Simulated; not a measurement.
**Molecular dynamics of AlH₄**

Input file:

```yaml
crystal:
  periodic: [false, false, false]
  atoms:
    - { symbol: Al, position_ang: [-0.000795, -4.1e-05, -0.045111] }
    - { symbol: H, position_ang: [-0.003017, 0.000183, 1.574447] }
    - { symbol: H, position_ang: [1.378802, -2.1e-05, -0.827769] }
    - { symbol: H, position_ang: [-1.378136, -2.1e-05, -0.831466] }
    - { symbol: H, position_ang: [0.003146, -0.0001, 3.149899] }
magnetization:
  spin_polarized: true
  initial_magnetization: 1
basis:
  gaussian: { orbitals: def2-TZVP }
hamiltonian:
  xc: pbe0
  dispersion: d4
md:
  timestep: 0.5
  n_steps: 200
  ensemble: nve
  temperature: 100.0
  initial_velocities: maxwell_boltzmann
  seed: 2959
```

Command:

```bash
$ dft run input.yaml --threads 2 --pin off --max-ram 3072MiB --backend cpu --events-out ev --progress --plain --runs-dir out
```

It starts at the highest image of a converged band, a first-order saddle point between two minima.

Output, in part (step lines, the closing report, with atoms numbered from 0):

```
md step     0: t =     0.00 fs  T =   100.0 K  F+E_penalty+E_count = -6655.33408980 eV  E_kin = 0.038778 eV  conserved = -6655.29531180 eV  (24 SCF iters)
md step     1: t =     0.50 fs  T =    99.0 K  F+E_penalty+E_count = -6655.33368572 eV  E_kin = 0.038383 eV  conserved = -6655.29530253 eV  (25 SCF iters)
md step     2: t =     1.00 fs  T =    96.0 K  F+E_penalty+E_count = -6655.33251545 eV  E_kin = 0.037226 eV  conserved = -6655.29528928 eV  (24 SCF iters)
md step     3: t =     1.50 fs  T =    91.5 K  F+E_penalty+E_count = -6655.33076262 eV  E_kin = 0.035489 eV  conserved = -6655.29527355 eV  (24 SCF iters)
md step     4: t =     2.00 fs  T =    86.1 K  F+E_penalty+E_count = -6655.32865186 eV  E_kin = 0.033395 eV  conserved = -6655.29525693 eV  (22 SCF iters)
md step     5: t =     2.50 fs  T =    80.4 K  F+E_penalty+E_count = -6655.32642477 eV  E_kin = 0.031184 eV  conserved = -6655.29524074 eV  (22 SCF iters)
md step     6: t =     3.00 fs  T =    75.0 K  F+E_penalty+E_count = -6655.32431863 eV  E_kin = 0.029093 eV  conserved = -6655.29522609 eV  (22 SCF iters)
md step     7: t =     3.50 fs  T =    70.5 K  F+E_penalty+E_count = -6655.32254902 eV  E_kin = 0.027335 eV  conserved = -6655.29521378 eV  (22 SCF iters)
[... lines left out ...]
Total energy: -6656.16042888 eV, -244.6093840537 hartree
Atom 0 at    -0.001583     0.063244    -0.256401 Å, force     0.186747     0.132653     0.098854 eV/Å
Atom 1 at    -0.045791    -0.045019     4.782970 Å, force    -0.440211     1.915335    -3.012847 eV/Å
Atom 2 at     1.375985    -0.626305    -0.676725 Å, force     0.063825    -0.019058    -0.013352 eV/Å
Atom 3 at    -1.344414    -0.621786    -0.728978 Å, force    -0.250514    -0.114732    -0.081760 eV/Å
Atom 4 at     0.036106    -0.400827     5.343524 Å, force     0.440153    -1.914197     3.009105 eV/Å
Dipole moment:    -0.007291     0.070979     0.044994 e Å
```

The steps, from the saved trajectory:

```json
{"time (fs)": "0", "T (K)": "100", "potential energy less start (eV)": "0.000", "conserved less start (meV/atom)": "0.00"}
{"time (fs)": "3", "T (K)": "75", "potential energy less start (eV)": "0.010", "conserved less start (meV/atom)": "0.02"}
{"time (fs)": "6", "T (K)": "73", "potential energy less start (eV)": "0.010", "conserved less start (meV/atom)": "0.02"}
{"time (fs)": "9", "T (K)": "145", "potential energy less start (eV)": "-0.017", "conserved less start (meV/atom)": "0.03"}
{"time (fs)": "12", "T (K)": "361", "potential energy less start (eV)": "-0.101", "conserved less start (meV/atom)": "0.09"}
{"time (fs)": "15", "T (K)": "1113", "potential energy less start (eV)": "-0.395", "conserved less start (meV/atom)": "-0.47"}
{"time (fs)": "18", "T (K)": "360", "potential energy less start (eV)": "-0.100", "conserved less start (meV/atom)": "0.22"}
{"time (fs)": "21", "T (K)": "889", "potential energy less start (eV)": "-0.306", "conserved less start (meV/atom)": "0.04"}
{"time (fs)": "24", "T (K)": "277", "potential energy less start (eV)": "-0.069", "conserved less start (meV/atom)": "0.05"}
{"time (fs)": "27", "T (K)": "459", "potential energy less start (eV)": "-0.138", "conserved less start (meV/atom)": "0.26"}
{"time (fs)": "30", "T (K)": "1841", "potential energy less start (eV)": "-0.693", "conserved less start (meV/atom)": "-3.57"}
{"time (fs)": "33", "T (K)": "2064", "potential energy less start (eV)": "-0.777", "conserved less start (meV/atom)": "-3.03"}
{"time (fs)": "36", "T (K)": "405", "potential energy less start (eV)": "-0.116", "conserved less start (meV/atom)": "0.39"}
{"time (fs)": "39", "T (K)": "2019", "potential energy less start (eV)": "-0.752", "conserved less start (meV/atom)": "-1.45"}
{"time (fs)": "42", "T (K)": "1919", "potential energy less start (eV)": "-0.731", "conserved less start (meV/atom)": "-5.17"}
{"time (fs)": "45", "T (K)": "527", "potential energy less start (eV)": "-0.163", "conserved less start (meV/atom)": "0.59"}
{"time (fs)": "48", "T (K)": "2337", "potential energy less start (eV)": "-0.882", "conserved less start (meV/atom)": "-2.81"}
{"time (fs)": "51", "T (K)": "2392", "potential energy less start (eV)": "-0.915", "conserved less start (meV/atom)": "-5.34"}
{"time (fs)": "54", "T (K)": "482", "potential energy less start (eV)": "-0.144", "conserved less start (meV/atom)": "0.76"}
{"time (fs)": "57", "T (K)": "2280", "potential energy less start (eV)": "-0.875", "conserved less start (meV/atom)": "-5.88"}
{"time (fs)": "60", "T (K)": "2315", "potential energy less start (eV)": "-0.871", "conserved less start (meV/atom)": "-2.32"}
{"time (fs)": "63", "T (K)": "756", "potential energy less start (eV)": "-0.251", "conserved less start (meV/atom)": "0.65"}
{"time (fs)": "66", "T (K)": "824", "potential energy less start (eV)": "-0.273", "conserved less start (meV/atom)": "1.51"}
{"time (fs)": "69", "T (K)": "1460", "potential energy less start (eV)": "-0.527", "conserved less start (meV/atom)": "-0.05"}
{"time (fs)": "72", "T (K)": "1554", "potential energy less start (eV)": "-0.565", "conserved less start (meV/atom)": "-0.19"}
{"time (fs)": "75", "T (K)": "968", "potential energy less start (eV)": "-0.337", "conserved less start (meV/atom)": "0.00"}
{"time (fs)": "78", "T (K)": "642", "potential energy less start (eV)": "-0.207", "conserved less start (meV/atom)": "0.72"}
{"time (fs)": "81", "T (K)": "2437", "potential energy less start (eV)": "-0.922", "conserved less start (meV/atom)": "-3.21"}
{"time (fs)": "84", "T (K)": "2429", "potential energy less start (eV)": "-0.931", "conserved less start (meV/atom)": "-5.51"}
{"time (fs)": "87", "T (K)": "450", "potential energy less start (eV)": "-0.132", "conserved less start (meV/atom)": "0.83"}
{"time (fs)": "90", "T (K)": "1917", "potential energy less start (eV)": "-0.733", "conserved less start (meV/atom)": "-5.70"}
{"time (fs)": "93", "T (K)": "1991", "potential energy less start (eV)": "-0.740", "conserved less start (meV/atom)": "-1.31"}
{"time (fs)": "96", "T (K)": "982", "potential energy less start (eV)": "-0.340", "conserved less start (meV/atom)": "0.45"}
{"time (fs)": "99", "T (K)": "445", "potential energy less start (eV)": "-0.104", "conserved less start (meV/atom)": "5.94"}
```

All steps were run. The conserved energy wandered by up to 6.2 meV per atom (net -6.2 meV per atom), which is poor conservation. The kinetic energy rose, since the run started high on the potential surface and went downhill. It ends in pieces (AlH2 + H2), so much of that is their flight and rotation, not heat. A run of 0.1 ps of so small a system gives no equilibrium averages.

Between its relaxed ends the band would form H2–H5 and break Al1–H2. These pairs go: H2–H5 1.58 → 0.67 Å, Al1–H2 1.62 → 5.04 Å. In the last frame they stand as after the step (other bonds may differ from the relaxed reactants and products). These pairs come and go: their bonding changes 22 times, last at 97 of 100 fs, so the outcome isn't settled. It ends as AlH2 + H2. Pairs count as bonded within 1.25 times the sum of covalent radii (0.12 Å more for H–H).

Last frame:

```xyz
5
Properties=species:S:1:pos:R:3
Al -0.002 0.063 -0.256
H -0.046 -0.045 4.783
H 1.376 -0.626 -0.677
H -1.344 -0.622 -0.729
H 0.036 -0.401 5.343
```

Run time: 2.2 min on 2 threads of Arm Neoverse V2 (shared host), peak memory 0.11 GiB.
